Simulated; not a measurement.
A made-up structure of C$_{3}$H$_{5}$N, closed shell:

N1  (-0.387, -0.622, 0.549)
C2  (-0.166, 0.411, -0.462)
C3  (1.011, -0.028, 0.267)
C4  (-0.585, 1.183, -1.356)
H5  (-1.631, 1.066, -1.482)
H6  (1.732, -0.659, -0.241)
H7  (1.436, 0.633, 1.015)
H8  (-0.565, -1.579, 0.244)
H9  (-0.844, -0.364, 1.424)
(Å)

It is relaxed with PBE-D4/def2-SVP and then PBE0-D4/def2-TZVP. Atoms count as bonded within 1.22 times the sum of their covalent radii (H–H: 0.88 Å). The end point is not checked to be a true minimum.

Q: Does its bonding change? (A judgement: the text doesn't fix the answer.)

A: The calculation gives: Yes. Formed: none; broken: N1–C2.

Where it ends: The first stage lowers the energy by 3.00 eV in 14 steps. It ends as C₃H₅N (C#CCN):
| atom | x (Å) | y (Å) | z (Å) |
| --- | --- | --- | --- |
| N1 | -0.2826 | -0.8641 | 1.1268 |
| C2 | -0.1695 | 0.6709 | -0.7208 |
| C3 | 0.5770 | 0.0108 | 0.3399 |
| C4 | -0.7792 | 1.1939 | -1.6119 |
| H5 | -1.3234 | 1.6661 | -2.3950 |
| H6 | 1.4384 | -0.4971 | -0.1220 |
| H7 | 0.9890 | 0.7772 | 1.0050 |
| H8 | -0.7184 | -1.5530 | 0.5263 |
| H9 | 0.2714 | -1.3643 | 1.8108 |

For scale, one of the runs: PBE0-D4/def2-TZVP relaxation, 154 basis functions, launched by `dft run in.yaml --threads 2 --pin off --events-out ev --progress --plain --max-ram 4352MiB`. Hardware: 2 CPU threads of an Intel Xeon 6975P-C, shared host. Wall time about 30 s.
